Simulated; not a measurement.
Relaxation of [C2H3]+ (intended: bonds C1–C2, C1–H3, C2–H4, C2–H5; bond C2-H5 stretched by 1.4 A). Method: frozen-core CCSD(T)/def2-TZVP, restricted as run.

Input:
```yaml
crystal:
  periodic: [false, false, false]
  atoms:
    - { symbol: C, position_ang: [0.9903, 0.0867, 0.0488] }
    - { symbol: C, position_ang: [-0.23, 0.265, -0.0025] }
    - { symbol: H, position_ang: [2.0476, -0.0775, 0.0919] }
    - { symbol: H, position_ang: [-0.7966, 1.2101, -0.0008] }
    - { symbol: H, position_ang: [-2.0112, -1.4844, -0.1373] }
basis:
  gaussian: { orbitals: def2-TZVP }
correlation:
  method: ccsd_t
scf:
  omitted_lower_state_checks: [cluster_reference, increment]
total_charge: 1
magnetization:
  spin_polarized: false
relax:
  f_tol: 0.004
  max_steps: 150
  escape_saddle: false
```

Output:

```
[...]
perturbative tasks: 88 of 880
perturbative tasks: 132 of 880
perturbative tasks: 176 of 880
perturbative tasks: 220 of 880
perturbative tasks: 264 of 880
perturbative tasks: 308 of 880
perturbative tasks: 352 of 880
perturbative tasks: 396 of 880
perturbative tasks: 440 of 880
perturbative tasks: 484 of 880
perturbative tasks: 528 of 880
perturbative tasks: 572 of 880
perturbative tasks: 616 of 880
perturbative tasks: 660 of 880
perturbative tasks: 704 of 880
perturbative tasks: 748 of 880
perturbative tasks: 792 of 880
perturbative tasks: 836 of 880
perturbative correction -0.35634785 eV, -0.0130955421 hartree
the calculation of the forces begins
relax step  13: F+E_penalty+E_count = -2106.96840896 eV  Δ(F+E_penalty+E_count) = -3.850e-6 eV  max|allowed force component| = 5.325e-3 eV/Å  Δτ_max = 0.0042 Å  (29 SCF iters, accepted)
these checks for a lower state are left out or cut short: starts, cluster_reference, orbital_swaps, neighbouring_geometries, increment
integrals: 0.06 GiB planned
600 factors; integrals over basis functions are off by at most 1.2e-3 eV
mean field: 0.10 GiB planned
mean field -2098.44312182 eV, -77.1163623509 hartree, gradient 3.7e-6 eV, S^2 0.000000; 0 other end points of the search recorded, 0 dependent functions left out
2 core orbitals not correlated
reference -2098.44312182 eV, -77.1163623509 hartree; 5, 5 occupied and 73, 73 virtual orbitals, 600 factors
densities: 0.27 GiB planned
second order -7.39285538 eV of doubles, -0.00000000 eV of singles
coupled cluster: 0.19 GiB planned
cycle   1  -7.81687390 eV  change   -4.2e-1 eV  update   8.1e-2  0.11 s
cycle   2  -8.09826389 eV  change   -2.8e-1 eV  update   2.8e-2  0.12 s
cycle   3  -8.17429095 eV  change   -7.6e-2 eV  update   1.9e-2  0.10 s
cycle   4  -8.17029174 eV  change    4.0e-3 eV  update   6.6e-3  0.11 s
cycle   5  -8.16839862 eV  change    1.9e-3 eV  update   2.5e-3  0.11 s
cycle   6  -8.16826316 eV  change    1.4e-4 eV  update   8.2e-4  0.10 s
cycle   7  -8.16809783 eV  change    1.7e-4 eV  update   2.1e-4  0.10 s
cycle   8  -8.16813018 eV  change   -3.2e-5 eV  update   6.1e-5  0.10 s
cycle   9  -8.16812060 eV  change    9.6e-6 eV  update   1.5e-5  0.11 s
cycle  10  -8.16811868 eV  change    1.9e-6 eV  update   3.8e-6  0.10 s
cycle  11  -8.16812158 eV  change   -2.9e-6 eV  update   1.3e-6  0.10 s
perturbative tasks: 0 of 880
perturbative tasks: 44 of 880
perturbative tasks: 88 of 880
perturbative tasks: 132 of 880
perturbative tasks: 176 of 880
perturbative tasks: 220 of 880
perturbative tasks: 264 of 880
perturbative tasks: 308 of 880
perturbative tasks: 352 of 880
perturbative tasks: 396 of 880
perturbative tasks: 440 of 880
perturbative tasks: 484 of 880
perturbative tasks: 528 of 880
perturbative tasks: 572 of 880
perturbative tasks: 616 of 880
perturbative tasks: 660 of 880
perturbative tasks: 704 of 880
perturbative tasks: 748 of 880
perturbative tasks: 792 of 880
perturbative tasks: 836 of 880
perturbative correction -0.35660656 eV, -0.0131050495 hartree
the calculation of the forces begins
relax step  14: F+E_penalty+E_count = -2106.96784996 eV  Δ(F+E_penalty+E_count) = +5.590e-4 eV  max|allowed force component| = 7.284e-2 eV/Å  Δτ_max = 0.0180 Å  (33 SCF iters, rejected (line search))
these checks for a lower state are left out or cut short: starts, cluster_reference, orbital_swaps, neighbouring_geometries, increment
integrals: 0.06 GiB planned
600 factors; integrals over basis functions are off by at most 1.1e-3 eV
mean field: 0.10 GiB planned
mean field -2098.44526137 eV, -77.1164409779 hartree, gradient 4.1e-6 eV, S^2 0.000000; 0 other end points of the search recorded, 0 dependent functions left out
2 core orbitals not correlated
reference -2098.44526137 eV, -77.1164409779 hartree; 5, 5 occupied and 73, 73 virtual orbitals, 600 factors
densities: 0.27 GiB planned
second order -7.39134192 eV of doubles, -0.00000000 eV of singles
coupled cluster: 0.19 GiB planned
cycle   1  -7.81576331 eV  change   -4.2e-1 eV  update   8.1e-2  0.14 s
cycle   2  -8.09704641 eV  change   -2.8e-1 eV  update   2.8e-2  0.10 s
cycle   3  -8.17298301 eV  change   -7.6e-2 eV  update   1.9e-2  0.10 s
cycle   4  -8.16898087 eV  change    4.0e-3 eV  update   6.6e-3  0.11 s
cycle   5  -8.16709013 eV  change    1.9e-3 eV  update   2.5e-3  0.12 s
cycle   6  -8.16695503 eV  change    1.4e-4 eV  update   8.2e-4  0.10 s
cycle   7  -8.16679043 eV  change    1.6e-4 eV  update   2.1e-4  0.12 s
cycle   8  -8.16682287 eV  change   -3.2e-5 eV  update   6.1e-5  0.10 s
cycle   9  -8.16681392 eV  change    8.9e-6 eV  update   1.5e-5  0.10 s
cycle  10  -8.16681176 eV  change    2.2e-6 eV  update   3.8e-6  0.10 s
cycle  11  -8.16681417 eV  change   -2.4e-6 eV  update   1.3e-6  0.11 s
perturbative tasks: 0 of 880
perturbative tasks: 44 of 880
perturbative tasks: 88 of 880
perturbative tasks: 132 of 880
perturbative tasks: 176 of 880
perturbative tasks: 220 of 880
perturbative tasks: 264 of 880
perturbative tasks: 308 of 880
perturbative tasks: 352 of 880
perturbative tasks: 396 of 880
perturbative tasks: 440 of 880
perturbative tasks: 484 of 880
perturbative tasks: 528 of 880
perturbative tasks: 572 of 880
perturbative tasks: 616 of 880
perturbative tasks: 660 of 880
perturbative tasks: 704 of 880
perturbative tasks: 748 of 880
perturbative tasks: 792 of 880
perturbative tasks: 836 of 880
perturbative correction -0.35633608 eV, -0.0130951096 hartree
the calculation of the forces begins
mean field evaluation 128: about -2098.4453 eV, gradient 4.1e-6 eV
relax step  15: F+E_penalty+E_count = -2106.96841163 eV  Δ(F+E_penalty+E_count) = -2.669e-6 eV  max|allowed force component| = 7.769e-4 eV/Å  Δτ_max = 0.0006 Å  (24 SCF iters, accepted)
these checks for a lower state are left out or cut short: cluster_reference, increment
integrals: 0.06 GiB planned
600 factors; integrals over basis functions are off by at most 1.1e-3 eV
mean field: 0.10 GiB planned
mean field -2098.44526137 eV, -77.1164409779 hartree, gradient 4.1e-6 eV, S^2 0.000000; 1 other end points of the search recorded, 0 dependent functions left out
2 core orbitals not correlated
reference -2098.44526137 eV, -77.1164409779 hartree; 5, 5 occupied and 73, 73 virtual orbitals, 600 factors
densities: 0.27 GiB planned
second order -7.39134192 eV of doubles, -0.00000000 eV of singles
coupled cluster: 0.19 GiB planned
cycle   1  -7.81576331 eV  change   -4.2e-1 eV  update   8.1e-2  0.14 s
cycle   2  -8.09704641 eV  change   -2.8e-1 eV  update   2.8e-2  0.12 s
cycle   3  -8.17298301 eV  change   -7.6e-2 eV  update   1.9e-2  0.11 s
cycle   4  -8.16898086 eV  change    4.0e-3 eV  update   6.6e-3  0.09 s
cycle   5  -8.16709014 eV  change    1.9e-3 eV  update   2.5e-3  0.09 s
cycle   6  -8.16695502 eV  change    1.4e-4 eV  update   8.2e-4  0.09 s
cycle   7  -8.16679042 eV  change    1.6e-4 eV  update   2.1e-4  0.11 s
cycle   8  -8.16682290 eV  change   -3.2e-5 eV  update   6.1e-5  0.09 s
cycle   9  -8.16681389 eV  change    9.0e-6 eV  update   1.5e-5  0.10 s
cycle  10  -8.16681173 eV  change    2.2e-6 eV  update   3.8e-6  0.10 s
cycle  11  -8.16681424 eV  change   -2.5e-6 eV  update   1.3e-6  0.11 s
perturbative tasks: 0 of 880
perturbative tasks: 44 of 880
perturbative tasks: 88 of 880
perturbative tasks: 132 of 880
perturbative tasks: 176 of 880
perturbative tasks: 220 of 880
perturbative tasks: 264 of 880
perturbative tasks: 308 of 880
perturbative tasks: 352 of 880
perturbative tasks: 396 of 880
perturbative tasks: 440 of 880
perturbative tasks: 484 of 880
perturbative tasks: 528 of 880
perturbative tasks: 572 of 880
perturbative tasks: 616 of 880
perturbative tasks: 660 of 880
perturbative tasks: 704 of 880
perturbative tasks: 748 of 880
perturbative tasks: 792 of 880
perturbative tasks: 836 of 880
perturbative correction -0.35633610 eV, -0.0130951102 hartree
the calculation of the forces begins
Total energy: -2106.96841171 eV, -77.4296609757 hartree
Atom 0 at     0.763985    -0.078173     0.032962 Å, force     0.000148     0.000777     0.000018 eV/Å
Atom 1 at    -0.492376     0.050392    -0.021201 Å, force    -0.000174    -0.000551    -0.000075 eV/Å
Atom 2 at     1.841820    -0.188405     0.079421 Å, force    -0.000050    -0.000335     0.000005 eV/Å
Atom 3 at    -0.962029     1.047853    -0.013126 Å, force     0.000108     0.000036     0.000029 eV/Å
Atom 4 at    -1.151300    -0.831766    -0.077956 Å, force    -0.000031     0.000073     0.000023 eV/Å
Dipole moment:     0.137270    -0.014071     0.005911 e Å
Checks for a lower state left out: cluster_reference, increment
```

Vibrations at the relaxed geometry, end of the output:

```
perturbative tasks: 484 of 880
perturbative tasks: 528 of 880
perturbative tasks: 572 of 880
perturbative tasks: 616 of 880
perturbative tasks: 660 of 880
perturbative tasks: 704 of 880
perturbative tasks: 748 of 880
perturbative tasks: 792 of 880
perturbative tasks: 836 of 880
perturbative correction -0.35635152 eV, -0.0130956768 hartree
the calculation of the forces begins
Total energy: -2106.96840948 eV, -77.4296608940 hartree
Atom 0 at     0.763985    -0.078173     0.032962 Å, force     0.000146     0.000778     0.000018 eV/Å
Atom 1 at    -0.492376     0.050392    -0.021201 Å, force    -0.000174    -0.000554    -0.000076 eV/Å
Atom 2 at     1.841820    -0.188405     0.079421 Å, force    -0.000050    -0.000336     0.000005 eV/Å
Atom 3 at    -0.962029     1.047853    -0.013126 Å, force     0.000107     0.000037     0.000029 eV/Å
Atom 4 at    -1.151301    -0.831766    -0.077956 Å, force    -0.000030     0.000075     0.000024 eV/Å
Dipole moment:     0.137270    -0.014072     0.005911 e Å
Vibrations: 217.91 640.17 822.49 1083.87 1172.19 1730.32 2999.44 3064.84 3279.18 cm⁻¹, zero-point energy 0.930526 eV
Checks for a lower state left out: cluster_reference, increment
```

Outcome: the intended bonds are there; minimum. The T1 diagnostic is 0.026, a warning sign for a single-reference method. Another start of this set ends 13.15 kJ/mol lower at this level (the non-classical isomer, with one H bridging the two carbons; that end against this classical one: C–H 1.08/1.29 against 1.08/1.10 Å; both C2v). Bonds are judged by distance (1.2 times the sum of covalent radii, 1.32 for bridging hydrogen, 1.5 where pieces are held stiffly; atoms across a flat four-ring of two O, N, S or halogen bridges, and doubly bridged s-block atoms, are not joined).
